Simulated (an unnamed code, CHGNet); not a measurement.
**Volume per atom of 1T (CdI2-type) HfSe₂ at several levels of theory**

No measured value is used here.

| level (code) | value (Å³/atom) |
|---|---|
| CHGNet-r²SCAN | 26.99 |
| LDA (unnamed code) | ? |
| PBE (unnamed code) | 29.08 |
| PBE+SOC (unnamed code) | 29.05 |
| RPBE (unnamed code) | 34.61 |
| PBE-D3(BJ) (unnamed code) | ? |
| PBE-D4 (unnamed code) | 24.79 |
| r²SCAN-D4 (unnamed code) | 25.72 |
| r²SCAN+rVV10 (unnamed code) | ? |

Q: Complete the blanks.

A: 
- LDA (unnamed code), value (Å³/atom): 23.26
- PBE-D3(BJ) (unnamed code), value (Å³/atom): 24.28
- r²SCAN+rVV10 (unnamed code), value (Å³/atom): 25.22

Density-functional levels without +SOC have no spin–orbit coupling. LDA: LDA has no dispersion term either, though it tends to give short spacings of layers, chains or molecules. PBE, PBE+SOC, RPBE: for a layered or molecular solid the relaxed cell lies over 5 % above the published volume, where the minimum can be shallow. PBE, PBE+SOC, RPBE: the cell comes from a level without a dispersion term, which matters for the spacing of layers, chains or molecules. Cutoffs differ between the levels. The unnamed code's density-functional and Hartree–Fock values are scalar-relativistic unless marked +SOC, with PAW data made under PBE.

Machine-learned potentials (CHGNet-r²SCAN) are trained on DFT data: a solid inside that data is no test of them.
